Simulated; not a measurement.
Input for the program: R-CCSD(T)/aug-cc-pVDZ on CHN (SMILES C#N) with ghost functions, monomers drawn apart or pushed together.

Input:
```yaml
crystal:
  periodic: [false, false, false]
  atoms:
    - {symbol: C, position_ang: [0.37778529, 1.53987881, 3.71119089]}
    - {symbol: N, position_ang: [0.27136178, 0.91264654, 2.76208977]}
    - {symbol: H, position_ang: [0.47724207, 2.12586760, 4.59779242]}
basis:
  gaussian:
    orbitals: aug-cc-pVDZ
    ghost_atoms:
      - {symbol: F, position_ang: [-0.04811267, -0.99302390, -0.13729845]}
      - {symbol: H, position_ang: [0.03747627, -0.48044510, 0.64394619]}
magnetization: {spin_polarized: false}
correlation: {method: ccsd_t, electrons: outside_noble_gas}
scf: {lower_state_search: off}
```

Output:

```
WARN dft: RAYON_NUM_THREADS=1 ignored (pool sized by the plan → 1); use --threads N
Functional definition: HF
these checks for a lower state are left out or cut short: stability, starts, cluster_reference, orbital_swaps, neighbouring_geometries, increment
integrals: 0.08 GiB planned
767 factors; integrals over basis functions are off by at most 7.5e-4 eV
mean field: 0.12 GiB planned
mean field evaluation 1: about -2525.6910 eV, gradient 2.8e1 eV
mean field evaluation 2: about -2525.6938 eV, gradient 2.8e1 eV
mean field evaluation 4: about -2527.5954 eV, gradient 2.6e0 eV
mean field evaluation 8: about -2527.6251 eV, gradient 1.3e-4 eV
mean field -2527.62507492 eV, -92.8885082176 hartree, gradient 1.0e-6 eV, S^2 0.000000; 0 other end points of the search recorded, 0 dependent functions left out
2 core orbitals not correlated
reference -2527.62507492 eV, -92.8885082176 hartree; 5, 5 occupied and 80, 80 virtual orbitals, 767 factors
second order -7.95255023 eV of doubles, -0.00000000 eV of singles
coupled cluster: 0.24 GiB planned
cycle   1  -7.84641846 eV  change    1.1e-1 eV  update   7.5e-2
cycle   2  -8.12042471 eV  change   -2.7e-1 eV  update   2.3e-2
cycle   3  -8.18793981 eV  change   -6.8e-2 eV  update   1.1e-2
cycle   4  -8.18932164 eV  change   -1.4e-3 eV  update   3.0e-3
cycle   5  -8.19233266 eV  change   -3.0e-3 eV  update   1.1e-3
cycle   6  -8.19268627 eV  change   -3.5e-4 eV  update   2.5e-4
cycle   7  -8.19271434 eV  change   -2.8e-5 eV  update   6.8e-5
cycle   8  -8.19275757 eV  change   -4.3e-5 eV  update   1.8e-5
cycle   9  -8.19276347 eV  change   -5.9e-6 eV  update   5.4e-6
perturbative correction -0.35559644 eV, -0.0130679283 hartree
Total energy: -2536.17343484 eV, -93.2026546502 hartree
Checks for a lower state left out: stability, starts, cluster_reference, orbital_swaps, neighbouring_geometries, increment
```

The run converged.

Cost: about 2.5 core-seconds (a rough figure).
